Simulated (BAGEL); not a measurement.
# ROHF/6-31G(d) (density fitting with qzvpp-jkfit, spherical functions) run of C3H7O (SMILES C[CH]OC)

Aim: the energy change on altering one bond length of C3H7O at ROHF/6-31G* (density fitting with qzvpp-jkfit, spherical functions), from 2 runs. 

Program for the calculation: BAGEL 1.2.2.

2 further runs of the same task are left out: 2 set aside as unsound or not needed. Runs told in other sessions of the task aren't counted.

## (1) The system as given

C3H7O: 11 atoms, total charge 0, spin state doublet. As SMILES, `C[CH]OC`. The shape is that of a GFN2-xTB optimisation. This is one conformer, not always the lowest.

Bond lengths: C1–C2 1.481 Å, C2–O3 1.374 Å, O3–C4 1.400 Å, C1–H5 1.087 Å, C1–H6 1.089 Å, C1–H7 1.098 Å, C2–H8 1.080 Å, C4–H9 1.096 Å, C4–H10 1.096 Å, C4–H11 1.089 Å. Some angles: C1–C2–O3 116.1°, C2–O3–C4 115.7°, C1–C2–H8 120.9°, O3–C2–H8 117.3°, C2–C1–H5 109.4°, C2–C1–H6 110.2°, C2–C1–H7 112.4°, O3–C4–H9 111.3°, O3–C4–H10 111.3°, O3–C4–H11 106.8°.

## (2) The energy at ROHF/6-31G(d) (density fitting with qzvpp-jkfit, spherical functions)

Contents of calc.json:

```json
{ "bagel" : [

{
  "title" : "molecule",
  "basis" : "6-31gs.json",
  "df_basis" : "qzvpp-jkfit",
  "angstrom" : true,
  "geometry" : [
    { "atom" : "C", "xyz" : [   -1.465970,    1.094390,   -0.183080 ] },
    { "atom" : "C", "xyz" : [   -0.546870,   -0.009760,    0.175450 ] },
    { "atom" : "O", "xyz" : [    0.662680,   -0.026290,   -0.475940 ] },
    { "atom" : "C", "xyz" : [    1.575970,   -0.993290,   -0.037910 ] },
    { "atom" : "H", "xyz" : [   -1.314070,    1.366000,   -1.224700 ] },
    { "atom" : "H", "xyz" : [   -2.500130,    0.786330,   -0.035600 ] },
    { "atom" : "H", "xyz" : [   -1.298790,    1.991910,    0.426630 ] },
    { "atom" : "H", "xyz" : [   -0.592250,   -0.475600,    1.148920 ] },
    { "atom" : "H", "xyz" : [    1.789880,   -0.884470,    1.031950 ] },
    { "atom" : "H", "xyz" : [    1.198630,   -2.006930,   -0.217210 ] },
    { "atom" : "H", "xyz" : [    2.490910,   -0.842280,   -0.608510 ] }
  ]
},
{ "title" : "rohf", "charge" : 0, "nopen" : 1 },
{ "title" : "print", "file" : "orbitals.molden", "orbitals" : true }

]}
```

The basis set 6-31G* is read from a file made from the Basis Set Exchange's data (not shown).

The run is started by

```sh
$ BAGEL_NUM_THREADS=1 BAGEL calc.json > calc.out
```

Log:

```text
* using 1 threads per process

  ===============================================================
  ===============================================================

  *** Geometry ***

  { "atom" : "C", "xyz" : [     -2.770282,      2.068097,     -0.345971 ] },
  { "atom" : "C", "xyz" : [     -1.033435,     -0.018444,      0.331552 ] },
  { "atom" : "O", "xyz" : [      1.252284,     -0.049681,     -0.899396 ] },
  { "atom" : "C", "xyz" : [      2.978152,     -1.877046,     -0.071640 ] },
  { "atom" : "H", "xyz" : [     -2.483232,      2.581366,     -2.314348 ] },
  { "atom" : "H", "xyz" : [     -4.724561,      1.485948,     -0.067274 ] },
  { "atom" : "H", "xyz" : [     -2.454357,      3.764164,      0.806214 ] },
  { "atom" : "H", "xyz" : [     -1.119190,     -0.898754,      2.171144 ] },
  { "atom" : "H", "xyz" : [      3.382383,     -1.671406,      1.950103 ] },
  { "atom" : "H", "xyz" : [      2.265082,     -3.792548,     -0.410467 ] },
  { "atom" : "H", "xyz" : [      4.707138,     -1.591679,     -1.149917 ] },

  Number of auxiliary basis functions:      428

  Since a DF basis is specified, we compute 2- and 3-index integrals:
    o Being stored without compression. Storage requirement is 0.017 GB

  Number of basis functions:       70
  Number of electrons      :       33

    * METHOD: MOLECULE                             0.18

  *** Open-shell HF ***

  === Nuclear Repulsion ===
   125.2760082523

      * DIIS with orbital gradients will be used.

  === ROHF iteration (6-31gs.json) ===
      0       -192.33429502          0.03625164           0.07
      1       -192.43957633          0.01859946           0.07
      2       -192.45981700          0.01175451           0.07
      3       -192.47173083          0.00139873           0.07
      4       -192.47208132          0.00051019           0.07
      5       -192.47221557          0.00019963           0.07
      6       -192.47223940          0.00005213           0.07
      7       -192.47226806          0.00002044           0.07
      8       -192.47227274          0.00000892           0.07
      9       -192.47227360          0.00000318           0.07
     10       -192.47227440          0.00000164           0.07
     11       -192.47227440          0.00000080           0.07
     12       -192.47227444          0.00000026           0.07
     13       -192.47227444          0.00000011           0.07
     14       -192.47227445          0.00000005           0.07
     15       -192.47227445          0.00000002           0.07
     16       -192.47227446          0.00000001           0.07
    * SCF iteration converged.

    * S^2 (ROHF) is 0.7500

    * Permanent dipole moment:
           (   -0.047037,     0.287189,    -0.427642) a.u.

    * METHOD: ROHF                                 1.29

    * METHOD: PRINT                                0.01

  ===============================================================
```

Wall time 1.6 s (1 thread of Arm Neoverse V1, shared host).

## (3) The distorted shape

Contents of hf.json:

```json
{ "bagel": [

{
  "title": "molecule",
  "basis": "6-31gs.json",
  "df_basis": "qzvpp-jkfit",
  "angstrom": true,
  "geometry": [
    { "atom": "C", "xyz": [   -1.498053,    1.078069,   -0.343543 ] },
    { "atom": "C", "xyz": [   -0.578953,   -0.026081,    0.014987 ] },
    { "atom": "O", "xyz": [    0.630597,   -0.042611,   -0.636403 ] },
    { "atom": "C", "xyz": [    1.543887,   -1.009611,   -0.198373 ] },
    { "atom": "H", "xyz": [   -1.346153,    1.349679,   -1.385163 ] },
    { "atom": "H", "xyz": [   -2.532213,    0.770009,   -0.196063 ] },
    { "atom": "H", "xyz": [   -1.330873,    1.975589,    0.266167 ] },
    { "atom": "H", "xyz": [   -0.624333,   -0.491921,    0.988457 ] },
    { "atom": "H", "xyz": [    1.789880,   -0.884470,    1.031950 ] },
    { "atom": "H", "xyz": [    1.166547,   -2.023251,   -0.377673 ] },
    { "atom": "H", "xyz": [    2.458827,   -0.858601,   -0.768973 ] }
  ]
},
{
  "title": "rohf",
  "nopen": 1
},
{
  "title": "print",
  "file": "orbitals.molden",
  "orbitals": true
}

]}
```

The basis set 6-31G* is read from a file made from the Basis Set Exchange's data (not shown).

The run is started by

```sh
$ BAGEL_NUM_THREADS=1 BAGEL hf.json > hf.out
```

Log:

```text
* using 1 threads per process

  ===============================================================
  ===============================================================

  *** Geometry ***

  { "atom" : "C", "xyz" : [     -2.830910,      2.037255,     -0.649202 ] },
  { "atom" : "C", "xyz" : [     -1.094063,     -0.049286,      0.028321 ] },
  { "atom" : "O", "xyz" : [      1.191656,     -0.080523,     -1.202627 ] },
  { "atom" : "C", "xyz" : [      2.917524,     -1.907888,     -0.374871 ] },
  { "atom" : "H", "xyz" : [     -2.543860,      2.550524,     -2.617579 ] },
  { "atom" : "H", "xyz" : [     -4.785189,      1.455106,     -0.370505 ] },
  { "atom" : "H", "xyz" : [     -2.514985,      3.733322,      0.502983 ] },
  { "atom" : "H", "xyz" : [     -1.179818,     -0.929596,      1.867913 ] },
  { "atom" : "H", "xyz" : [      3.382383,     -1.671406,      1.950103 ] },
  { "atom" : "H", "xyz" : [      2.204454,     -3.823390,     -0.713699 ] },
  { "atom" : "H", "xyz" : [      4.646510,     -1.622521,     -1.453148 ] },

  Number of auxiliary basis functions:      428

  Since a DF basis is specified, we compute 2- and 3-index integrals:
    o Being stored without compression. Storage requirement is 0.017 GB

  Number of basis functions:       70
  Number of electrons      :       33

    * METHOD: MOLECULE                             0.18

  *** Open-shell HF ***

  === Nuclear Repulsion ===
   124.6790173180

      * DIIS with orbital gradients will be used.

  === ROHF iteration (6-31gs.json) ===
      0       -192.31860341          0.03635360           0.08
      1       -192.42359417          0.01898263           0.08
      2       -192.44452781          0.01212401           0.08
      3       -192.45717729          0.00141576           0.08
      4       -192.45754627          0.00052164           0.08
      5       -192.45768463          0.00020227           0.08
      6       -192.45770875          0.00005111           0.07
      7       -192.45773774          0.00002047           0.07
      8       -192.45774229          0.00000925           0.08
      9       -192.45774306          0.00000330           0.07
     10       -192.45774386          0.00000167           0.07
     11       -192.45774387          0.00000080           0.08
     12       -192.45774391          0.00000026           0.08
     13       -192.45774392          0.00000011           0.07
     14       -192.45774392          0.00000005           0.07
     15       -192.45774393          0.00000002           0.07
     16       -192.45774393          0.00000001           0.07
    * SCF iteration converged.

    * S^2 (ROHF) is 0.7500

    * Permanent dipole moment:
           (   -0.007571,     0.285909,    -0.350280) a.u.

    * METHOD: ROHF                                 1.40

    * METHOD: PRINT                                0.01

  ===============================================================
```

Run time: 1.7 s. Hardware: 1 thread of Arm Neoverse V1, shared host.

## (4) Results

At ROHF/6-31G* (density fitting with qzvpp-jkfit, spherical functions):

| quantity | value |
| --- | --- |
| first shape: total energy | -192.47227 Eh |
| first shape: dipole moment | 1.31 D |
| first shape: ⟨S²⟩ | 0.750 |
| distorted shape: total energy | -192.45774 Eh |
| distorted shape: dipole moment | 1.15 D |
| distorted shape: ⟨S²⟩ | 0.750 |
| energy change with the C4–H9 bond stretched from 1.096 to 1.261 Å | 0.395 eV |

What this shows: With the C4–H9 bond stretched from 1.096 to 1.261 Å the energy rises by 0.40 eV (38.1 kJ/mol). The first shape isn't relaxed at this level, so the change isn't measured from a minimum.
